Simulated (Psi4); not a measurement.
# doublet CH2BCl− at 3 levels

Aim: a comparison of 3 runs (U-wB97M-V/aug-cc-pVDZ, UB2PLYP/aug-cc-pVDZ, UCAM-B3LYP/aug-cc-pVDZ) of doublet CH2BCl−. 

The calculation is run with Psi4 1.11.

1 further run of the same task is left out (set aside as unsound or not needed).

### Step 1. The structure to begin with

The species is CH2BCl− (5 atoms), meant as a doublet with charge -1. SMILES of the parent species: `B[C]Cl`. The shape is that of a GFN2-xTB optimisation. That shape belongs to the parent species and isn't relaxed for this state.

Bond lengths: B1–C2 1.474 Å, C2–Cl3 1.628 Å, B1–H4 1.177 Å, B1–H5 1.169 Å. Angles: B1–C2–Cl3 141.8°, C2–B1–H4 120.1°, C2–B1–H5 119.8°, H4–B1–H5 120.1°.

### Step 2. The energy at U-wB97M-V/aug-cc-pVDZ (run 1)

Contents of calc.py:

```python
import psi4

psi4.set_memory('1600 MB')
psi4.set_num_threads(1)
psi4.set_output_file('run.log', False)

m = psi4.geometry("""
-1 2
B      0.78268677     0.26337113    -0.89293339
C     -0.92112810     0.53078627     1.29395217
Cl    -2.77908793    -1.10193710     3.12367949
H      1.08797202    -1.73017655    -1.83259970
H      1.82955724     2.03795624    -1.69211746
units au
symmetry c1
no_reorient
no_com
""")

psi4.set_options({
    'reference': 'uks',
    'puream': True,
    'e_convergence': 1e-09,
    'd_convergence': 1e-08,
    'scf_type': 'pk',
    'dft_radial_points': 99,
    'dft_spherical_points': 590,
    'maxiter': 200,
})

result = psi4.energy("wb97m-v/aug-cc-pVDZ")
print(f'wb97m-v/aug-cc-pVDZ energy: {result:.10f} Eh')
```

Command:

```
$ python calc.py
```

run.log:

```text
[...]
  Running in c1 symmetry.
[...]
  Nuclear repulsion =   71.802307597696995
[...]
  Multiplicity = 2
[...]
  Nalpha       = 16
  Nbeta        = 15
[...]
    Number of basis functions: 91
[...]
   @UKS iter   1:  -523.97276098116629   -3.83806e-01   6.52674e-03 ADIIS/DIIS
[...]
   @UKS iter  15:  -524.23363877981797   -6.13909e-12   6.60607e-09 DIIS
[...]
   @S^2 Observed:                7.653804125E-01
[...]
    Orbital Energies [Eh]
    ---------------------
    Alpha Occupied:
       1A   -101.716551     2A    -10.170463     3A     -9.481472
       4A     -7.184865     5A     -7.178819     6A     -7.177074
       7A     -6.653727     8A     -0.822293     9A     -0.522868
      10A     -0.392183    11A     -0.301506    12A     -0.288339
      13A     -0.274499    14A     -0.222920    15A     -0.082375
      16A     -0.079911
    Alpha Virtual:
      17A      0.136320    18A      0.149452    19A      0.153644
      20A      0.154339    21A      0.185424    22A      0.202422
      23A      0.214292    24A      0.259942    25A      0.273782
[...]
  @UKS Final Energy:  -524.23363877981797
   => Energetics <=
    Nuclear Repulsion Energy =             71.8023075976969949
    One-Electron Energy =                -869.1151037770587209
    Two-Electron Energy =                 301.9067034644172622
    DFT Exchange-Correlation Energy =     -28.9531442478801857
    Empirical Dispersion Energy =           0.0000000000000000
    VV10 Nonlocal Energy =                  0.1255981830066835
    Total Energy =                       -524.2336387798179658
[...]
 Multipole Moments:
 ------------------------------------------------------------------------------------
     Multipole            Electronic (a.u.)      Nuclear  (a.u.)        Total (a.u.)
 ------------------------------------------------------------------------------------
 L = 1.  Multiply by 2.5417464519 to convert [e a0] to [Debye]
 Dipole X            :         46.2901934          -45.9403003            0.3498931
 Dipole Y            :         13.7300895          -13.9235777           -0.1934882
 Dipole Z            :        -53.3684933           52.8768802           -0.4916130
 Magnitude           :                                                    0.6336768
[...]
```

The script printed:

```text
wb97m-v/aug-cc-pVDZ energy: -524.2336387798 Eh
```

It took 2.9 min on 1 thread of Intel Xeon Platinum 8259CL at 2.50GHz (Skylake/Cascade Lake), shared host; peak memory 1.1 GiB.

### Step 3. A single-point energy at UB2PLYP/aug-cc-pVDZ (density fitting for correlation) (run 2)

Contents of job.in:

```
memory 1600 MB

molecule system {
  -1 2
  B      0.414180     0.139370    -0.472520
  C     -0.487440     0.280880     0.684730
  Cl    -1.470630    -0.583120     1.652980
  H      0.575730    -0.915570    -0.969770
  H      0.968160     1.078440    -0.895430
  symmetry c1
}

set globals {
  basis aug-cc-pVDZ
  reference uks
  puream true
  e_convergence 1e-09
  d_convergence 1e-08
  scf_type pk
  dft_radial_points 99
  dft_spherical_points 590
  num_frozen_docc 7
  maxiter 200
}

energy("b2plyp")
print_variables()
```

Command:

```
$ psi4 -n 1 job.in job.out
```

job.out:

```text
[...]
  Running in c1 symmetry.
[...]
  Nuclear repulsion =   71.802307569803247
[...]
  Multiplicity = 2
[...]
  Nalpha       = 16
  Nbeta        = 15
[...]
    Number of basis functions: 91
[...]
   @UKS iter   1:  -523.63334983057359   -2.73773e-01   7.14550e-03 DIIS/ADIIS
[...]
   @UKS iter  17:  -523.94913165773346   -4.88853e-12   7.73885e-09 DIIS
[...]
   @S^2 Observed:                7.933701018E-01
[...]
    Orbital Energies [Eh]
    ---------------------
    Alpha Occupied:
       1A   -102.751711     2A    -10.436366     3A     -9.747969
       4A     -7.387034     5A     -7.382419     6A     -7.380952
       7A     -6.852208     8A     -0.817042     9A     -0.506650
      10A     -0.357961    11A     -0.265181    12A     -0.246416
      13A     -0.239686    14A     -0.186294    15A     -0.053173
      16A     -0.034862
    Alpha Virtual:
      17A      0.138630    18A      0.149863    19A      0.153361
      20A      0.153474    21A      0.183710    22A      0.202091
      23A      0.212777    24A      0.253120    25A      0.265719
[...]
  @UKS Final Energy:  -523.94913165773346
   => Energetics <=
    Nuclear Repulsion Energy =             71.8023075698032471
    One-Electron Energy =                -869.2645479058171532
    Two-Electron Energy =                 291.9583522296939577
    DFT Exchange-Correlation Energy =     -18.4452435514134798
    Empirical Dispersion Energy =           0.0000000000000000
    VV10 Nonlocal Energy =                  0.0000000000000000
    Total Energy =                       -523.9491316577334601
[...]
 Multipole Moments:
 ------------------------------------------------------------------------------------
     Multipole            Electronic (a.u.)      Nuclear  (a.u.)        Total (a.u.)
 ------------------------------------------------------------------------------------
 L = 1.  Multiply by 2.5417464519 to convert [e a0] to [Debye]
 Dipole X            :         -3.6489426            2.4036172           -1.2453255
 Dipole Y            :         -1.1915404            0.5550762           -0.6364641
 Dipole Z            :          4.1727057           -2.8168870            1.3558187
 Magnitude           :                                                    1.9478620
[...]
```

It took 41 s on 1 thread of Intel Xeon Platinum 8259CL at 2.50GHz (Skylake/Cascade Lake), shared host; peak memory 0.81 GiB.

### Step 4. Energy and forces at UCAM-B3LYP/aug-cc-pVDZ (run 3)

Contents of ch2bcl.xyz:

```xyz
5
CH2BCl
B      0.414180     0.139370    -0.472520
C     -0.487440     0.280880     0.684730
Cl    -1.470630    -0.583120     1.652980
H      0.575730    -0.915570    -0.969770
H      0.968160     1.078440    -0.895430
```

Contents of calc.py:

```python
import psi4

psi4.set_memory('1600 MB')
psi4.set_num_threads(1)
psi4.set_output_file('output.dat', False)

with open('ch2bcl.xyz') as f:
    atoms = ''.join(f.readlines()[2:])
m = psi4.geometry('-1 2\n' + atoms + 'symmetry c1\nno_reorient\nno_com')

psi4.set_options({
    'basis': 'aug-cc-pVDZ',
    'reference': 'uks',
    'puream': True,
    'e_convergence': 1e-09,
    'd_convergence': 1e-08,
    'scf_type': 'pk',
    'dft_radial_points': 99,
    'dft_spherical_points': 590,
    'maxiter': 200,
})

result, w = psi4.gradient('cam-b3lyp', molecule=m, return_wfn=True)
psi4.oeprop(w, 'DIPOLE', 'LOWDIN_CHARGES', 'QUADRUPOLE')
print('gradient / Eh bohr^-1')
print(result.np.round(6))
print(f'energy = {w.energy():.10f} Eh')
```

Command:

```
$ python calc.py
```

output.dat:

```text
[...]
  Running in c1 symmetry.
[...]
  Nuclear repulsion =   71.802307569803261
[...]
  Multiplicity = 2
[...]
  Nalpha       = 16
  Nbeta        = 15
[...]
    Number of basis functions: 91
[...]
   @UKS iter   1:  -523.91433765203556   -2.52301e-01   7.66656e-03 DIIS/ADIIS
[...]
   @UKS iter  16:  -524.26455810734740   -2.95586e-12   4.65155e-09 DIIS
[...]
   @S^2 Observed:                7.677950307E-01
[...]
  @UKS Final Energy:  -524.26455810734740
   => Energetics <=
    Nuclear Repulsion Energy =             71.8023075698032613
    One-Electron Energy =                -869.2934360326460137
    Two-Electron Energy =                 302.2924774451574876
    DFT Exchange-Correlation Energy =     -29.0659070896621508
    Empirical Dispersion Energy =           0.0000000000000000
    VV10 Nonlocal Energy =                  0.0000000000000000
    Total Energy =                       -524.2645581073473977
[...]
  -Total Gradient:
     Atom            X                  Y                   Z
    ------   -----------------  -----------------  -----------------
       1        0.030173643655    -0.001989880589    -0.037903544343
       2       -0.053493827284    -0.034591092281     0.056382898461
       3        0.037462324991     0.035066204810    -0.036358786631
       4       -0.003202112824     0.019025411712     0.009323054025
       5       -0.010944878410    -0.017513570612     0.008561312583
[...]
 Multipole Moments:
 ------------------------------------------------------------------------------------
     Multipole            Electronic (a.u.)      Nuclear  (a.u.)        Total (a.u.)
 ------------------------------------------------------------------------------------
 L = 1.  Multiply by 2.5417464519 to convert [e a0] to [Debye]
 Dipole X            :         46.2960680          -45.9403004            0.3557676
 Dipole Y            :         13.7469844          -13.9235777           -0.1765933
 Dipole Z            :        -53.3709766           52.8768803           -0.4940964
 Magnitude           :                                                    0.6339456
 L = 2.  Multiply by 1.3450342976 to convert [e a0^2] to [Debye ang]
 Quadrupole XX       :       -170.5120780          143.9814231          -26.5306549
 Quadrupole XY       :        -52.6336074           52.0037881           -0.6298193
[...]
```

On the terminal:

```text
gradient / Eh bohr^-1
[[ 0.030174 -0.00199  -0.037904]
 [-0.053494 -0.034591  0.056383]
 [ 0.037462  0.035066 -0.036359]
 [-0.003202  0.019025  0.009323]
 [-0.010945 -0.017514  0.008561]]
energy = -524.2645581073 Eh
```

Wall time 85 s (1 thread of Intel Xeon Platinum 8259CL at 2.50GHz (Skylake/Cascade Lake), shared host); peak memory 0.87 GiB.

### Step 5. All runs side by side

```csv
run,level,frozen core orbitals,fitting correlation,energy (Eh),HOMO energy (eV),LUMO energy (eV),⟨S²⟩,wall time
1,U-wB97M-V/aug-cc-pVDZ,0,–,-524.233639,-1.78,3.68,0.765,2.9 min
2,UB2PLYP/aug-cc-pVDZ (density fitting for correlation),7,density fitting,-524.074316,-0.33,3.77,0.793,41 s
3,UCAM-B3LYP/aug-cc-pVDZ,0,–,-524.264558,-0.92,3.79,0.768,85 s
```

### Step 6. What came out

| quantity | value |
| --- | --- |
| run 3: total energy | -524.26456 Eh |
| run 3: HOMO energy (highest over α and β) | -0.92 eV |
| run 3: LUMO energy (lowest over α and β) | 3.79 eV |
| run 3: ⟨S²⟩ | 0.768 |
| run 3: largest force on an atom | 4.375 eV/Å |

In words: Totals of different functionals can't be ranked against each other. All runs together took 5 min, the longest 2.9 min.
